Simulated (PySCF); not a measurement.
## The first ionisation energy along the noble gases

Calculated with PySCF 2.14 from differences of total energies of unrestricted determinants, without spin-orbit coupling. Values in eV. The last column holds reference values (NIST; (s) semi-empirical, (t) theoretical, else measured). Unmarked ones compare directly (S terms, centres of terms, or small fine structure); those marked * lie between the lowest fine-structure levels and include a spin-orbit shift.

| element | configurations | PBE | PBE0 | r2SCAN | MP2 (valence and next inner shell) | CCSD(T) (valence) | CCSD (valence and next inner shell) | reference |
| --- | --- | --- | --- | --- | --- | --- | --- | --- |
| He (x2c-TZVPPall with one added diffuse shell each of s, p type, spin-free X2C) | 1s2 → 1s1 | 24.468 | 24.450 | 24.620 | n/a | 24.518 | n/a | 24.587 |
| Ne (x2c-TZVPPall with one added diffuse shell each of s, p, d type, spin-free X2C) | [Ne] → [He] 2s2 2p5 | 21.643 | 21.435 | 21.469 | 21.580 | 21.363 | 21.311 | 21.597 |
| Ar (x2c-TZVPPall with one added diffuse shell each of s, p, d type, spin-free X2C) | [Ar] → [Ne] 3s2 3p5 | 15.704 | 15.713 | 15.758 | 15.714 | 15.562 | 15.517 | 15.819 |
| Kr (x2c-TZVPPall with one added diffuse shell each of s, p, d type, spin-free X2C) | [Kr] → [Ar] 3d10 4s2 4p5 | 14.036 | 14.079 | 14.158 | 14.049 | 13.925 | 13.897 | 14.222 |
| Xe (x2c-TZVPPall with one added diffuse shell each of s, p, d, f type, spin-free X2C) | [Xe] → [Kr] 4d10 5s2 5p5 | 12.366 | 12.430 | 12.470 | 12.424 | 12.248 | 12.251 | 12.565 |
| Rn (x2c-TZVPPall with one added diffuse shell each of s, p, d, f type, spin-free X2C) | [Rn] → [Xe] 4f14 5d10 6s2 6p5 | 11.623 | 11.680 | 11.676 | 11.688 | 11.496 | 11.506 | 10.748 * |

Which of these methods has the smallest mean absolute error against the measured values here?

r2SCAN, with 0.076 eV.

| method | elements | mean error (eV) | mean absolute error (eV) | largest error (eV) |
| --- | --- | --- | --- | --- |
| PBE | 5 | -0.115 | 0.133 | -0.200 |
| PBE0 | 5 | -0.137 | 0.137 | -0.161 |
| r2SCAN | 5 | -0.063 | 0.076 | -0.127 |
| MP2 (valence and next inner shell) | 4 | -0.109 | 0.109 | -0.172 |
| CCSD(T) (valence) | 5 | -0.235 | 0.235 | -0.317 |
| CCSD (valence and next inner shell) | 4 | -0.307 | 0.307 | -0.325 |

Errors include the incompleteness of the basis and the frozen core.

"Valence" correlates the outer s and p shells and, in groups 3 to 12 and the f block, the outer d or f shell, open or full, or the next shell where the ion has no valence electron left; the wider scheme adds the next inner shell.
